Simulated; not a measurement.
# Nudged elastic band run: CH$_{5}$OSi, charge +1

input.yaml

```yaml
crystal:
  periodic: [false, false, false]
  atoms:
    - { symbol: O, position_ang: [-1.257606, 0.210677, -1.338569] }
    - { symbol: C, position_ang: [-0.204347, 0.578698, -0.693345] }
    - { symbol: Si, position_ang: [0.631994, -0.313209, 0.854728] }
    - { symbol: H, position_ang: [-1.738797, -0.610552, -1.06133] }
    - { symbol: H, position_ang: [0.206428, 1.497998, -1.121121] }
    - { symbol: H, position_ang: [0.59476, 0.75246, 1.89696] }
    - { symbol: H, position_ang: [2.000278, -0.617965, 0.346054] }
    - { symbol: H, position_ang: [-0.232719, -1.498107, 1.116613] }
total_charge: 1
basis:
  gaussian: { orbitals: "6-31G" }
hamiltonian:
  xc: b3lyp
  dispersion: d4
neb:
  order_check: false
  images: 7
  f_tol: 0.5
  max_iterations: 60
  final_atoms:
    - { symbol: O, position_ang: [-1.32486357, -0.21844808, -1.02855822] }
    - { symbol: C, position_ang: [-0.2764151, 0.39416432, -0.59585278] }
    - { symbol: Si, position_ang: [0.70492179, -0.33473606, 0.94189705] }
    - { symbol: H, position_ang: [-1.83460809, 0.13225874, -1.80530823] }
    - { symbol: H, position_ang: [0.02680975, 1.31239608, -1.11744191] }
    - { symbol: H, position_ang: [0.67192696, 0.8162968, 1.89333537] }
    - { symbol: H, position_ang: [2.06235127, -0.5470373, 0.35498555] }
    - { symbol: H, position_ang: [-0.030132, -1.55489449, 1.35693316] }
  initial_path:
    images:
      - { positions_ang: [[-1.257606, 0.210677, -1.338569], [-0.204347, 0.578698, -0.693345], [0.631994, -0.313209, 0.854728], [-1.738797, -0.610552, -1.06133], [0.206428, 1.497998, -1.121121], [0.59476, 0.75246, 1.89696], [2.000278, -0.617965, 0.346054], [-0.232719, -1.498107, 1.116613]] }
      - { positions_ang: [[-1.21838728, 0.12219725, -1.34105475], [-0.1977246, 0.52894846, -0.69430821], [0.64851025, -0.31900096, 0.86432291], [-1.81066067, -0.44017369, -1.06751205], [0.18713745, 1.45935297, -1.12017153], [0.55316975, 0.74712932, 1.88495944], [2.01695607, -0.5760658, 0.36000861], [-0.17900996, -1.52238755, 1.11374558]] }
      - { positions_ang: [[-1.17916856, 0.0337175, -1.3435405], [-0.1911022, 0.47919893, -0.69527142], [0.66502649, -0.32479292, 0.87391782], [-1.88252434, -0.26979539, -1.0736941], [0.16784689, 1.42070794, -1.11922206], [0.51157951, 0.74179864, 1.87295888], [2.03363414, -0.53416659, 0.37396323], [-0.12530093, -1.54666811, 1.11087816]] }
      - { positions_ang: [[-1.13994984, -0.05476224, -1.34602624], [-0.1844798, 0.42944939, -0.69623463], [0.68154274, -0.33058488, 0.88351272], [-1.95438801, -0.09941708, -1.07987615], [0.14855634, 1.38206291, -1.11827259], [0.46998926, 0.73646796, 1.86095831], [2.05031221, -0.49226739, 0.38791784], [-0.07159189, -1.57094866, 1.10801074]] }
      - { positions_ang: [[-1.10073112, -0.14324199, -1.34851199], [-0.1778574, 0.37969985, -0.69719784], [0.69805899, -0.33637684, 0.89310763], [-2.02625168, 0.07096122, -1.08605821], [0.12926578, 1.34341788, -1.11732313], [0.42839901, 0.73113728, 1.84895775], [2.06699027, -0.45036819, 0.40187245], [-0.01788286, -1.59522922, 1.10514332]] }
      - { positions_ang: [[-1.15676423, -0.16204351, -1.26852355], [-0.20249683, 0.38331597, -0.67186157], [0.69977469, -0.33596664, 0.90530499], [-1.97834078, 0.0862856, -1.26587071], [0.10365177, 1.33566243, -1.11735282], [0.489281, 0.75242716, 1.86005216], [2.06583052, -0.47453547, 0.39015073], [-0.02094514, -1.58514554, 1.16809078]] }
      - { positions_ang: [[-1.21279734, -0.18084504, -1.1885351], [-0.22713625, 0.38693209, -0.64652531], [0.70149039, -0.33555645, 0.91750234], [-1.93042989, 0.10160998, -1.44568322], [0.07803777, 1.32790698, -1.11738252], [0.55016299, 0.77371704, 1.87114656], [2.06467077, -0.49870275, 0.378429], [-0.02400743, -1.57506185, 1.23103824]] }
      - { positions_ang: [[-1.26883046, -0.19964656, -1.10854666], [-0.25177568, 0.3905482, -0.62118904], [0.70320609, -0.33514625, 0.9296997], [-1.88251899, 0.11693436, -1.62549573], [0.05242376, 1.32015153, -1.11741221], [0.61104498, 0.79500692, 1.88224097], [2.06351102, -0.52287002, 0.36670728], [-0.02706972, -1.56497817, 1.2939857]] }
      - { positions_ang: [[-1.32486357, -0.21844808, -1.02855822], [-0.2764151, 0.39416432, -0.59585278], [0.70492179, -0.33473606, 0.94189705], [-1.83460809, 0.13225874, -1.80530823], [0.02680975, 1.31239608, -1.11744191], [0.67192696, 0.8162968, 1.89333537], [2.06235127, -0.5470373, 0.35498555], [-0.030132, -1.55489449, 1.35693316]] }
```

Launched with:

```bash
$ dft run input.yaml --threads 1 --pin off --max-ram 2048MiB --backend cpu --events-out ev --progress --plain --runs-dir out
```

Output, in part (warnings, iteration lines, the closing report on the highest movable image, with atoms numbered from 0; the dipole of an ion depends on the origin):

```
NEB end point (image 0): max|allowed force component| = 5.136e-3 eV/Å (the criterion of neb.relax_end_points is 1.000e-1)
NEB end point (image 8): max|allowed force component| = 3.008e-3 eV/Å (the criterion of neb.relax_end_points is 1.000e-1)
NEB iter   1: max|band force component| = 1.292e1 eV/Å  barrier→ = 1.5548 eV  barrier← = 1.5522 eV  Δτ_max = 0.1927 Å  (205 SCF iters)
NEB iter   2: max|band force component| = 1.877e0 eV/Å  barrier→ = 1.0780 eV  barrier← = 1.0755 eV  Δτ_max = 0.1945 Å  (206 SCF iters)
NEB iter   3: max|band force component| = 3.127e0 eV/Å  barrier→ = 1.1446 eV  barrier← = 1.1421 eV  Δτ_max = 0.1003 Å  (201 SCF iters)
NEB iter   4: max|band force component| = 1.707e0 eV/Å  barrier→ = 0.9571 eV  barrier← = 0.9546 eV  Δτ_max = 0.0506 Å  (188 SCF iters)
NEB iter   5: max|band force component| = 1.038e0 eV/Å  barrier→ = 0.8864 eV  barrier← = 0.8839 eV  Δτ_max = 0.0980 Å  (188 SCF iters)
NEB iter   6: max|band force component| = 5.091e-1 eV/Å  barrier→ = 0.8108 eV  barrier← = 0.8083 eV  Δτ_max = 0.1427 Å  (180 SCF iters)
NEB iter   7: max|band force component| = 8.447e-1 eV/Å  barrier→ = 0.7518 eV  barrier← = 0.7493 eV  Δτ_max = 0.0590 Å  (181 SCF iters)
NEB iter   8: max|band force component| = 5.579e-1 eV/Å  barrier→ = 0.7350 eV  barrier← = 0.7325 eV  Δτ_max = 0.0748 Å  (183 SCF iters)
NEB iter   9: max|band force component| = 5.438e-1 eV/Å  barrier→ = 0.7373 eV  barrier← = 0.7348 eV  CI = image 4  Δτ_max = 0.0749 Å  (182 SCF iters)
NEB iter  10: max|band force component| = 5.155e-1 eV/Å  barrier→ = 0.7589 eV  barrier← = 0.7563 eV  CI = image 4  Δτ_max = 0.0458 Å  (177 SCF iters)
NEB iter  11: max|band force component| = 2.515e-1 eV/Å  barrier→ = 0.7538 eV  barrier← = 0.7513 eV  CI = image 4  Δτ_max = 0.0000 Å  (332 SCF iters)
Total energy: -11031.43300272 eV, -405.3976854762 hartree
Atom 0 at    -1.307874     0.104685    -1.099913 Å, force     0.063057    -0.079781    -0.027824 eV/Å
Atom 1 at    -0.203493     0.504080    -0.627259 Å, force    -0.031712     0.053421     0.088633 eV/Å
Atom 2 at     0.712102    -0.345277     0.905499 Å, force    -0.024587     0.040386    -0.132485 eV/Å
Atom 3 at    -2.064820    -0.290916    -1.553242 Å, force    -0.090627     0.009406    -0.020866 eV/Å
Atom 4 at     0.197227     1.405996    -1.116226 Å, force     0.032074    -0.012001     0.006848 eV/Å
Atom 5 at     0.640341     0.743092     1.926303 Å, force     0.032218    -0.012527     0.017811 eV/Å
Atom 6 at     2.082457    -0.543009     0.343692 Å, force     0.002426    -0.012274     0.065945 eV/Å
Atom 7 at    -0.055949    -1.578650     1.221136 Å, force     0.017151     0.013371     0.001937 eV/Å
Dipole moment:    -0.391885     0.087393    -0.509094 e Å
```

It converged. The threshold of 0.5 eV/Å is loose, so the images may lie well off the minimum-energy path. The order of the stationary point at the top wasn't checked. Limits of this set-up: no polarisation functions.

Final band (atoms are numbered from 1 in the order of the input):

```
image  path coordinate (Å)  energy (kJ/mol)  angle H4–O1–C2 (°)
    0                 0.00              0.0                 120
    1                 0.24              1.5                 121
    2                 0.48             10.9                 130
    3                 0.72             46.0                 151
    4                 0.96             72.7                 171
    5                 1.17             50.7                 156
    6                 1.38             16.6                 136
    7                 1.59              1.8                 124
    8                 1.79              0.2                 121
```

Run time: 100 s on 1 thread of Arm Neoverse V2, with other jobs on the host, peak memory 0.095 GiB.
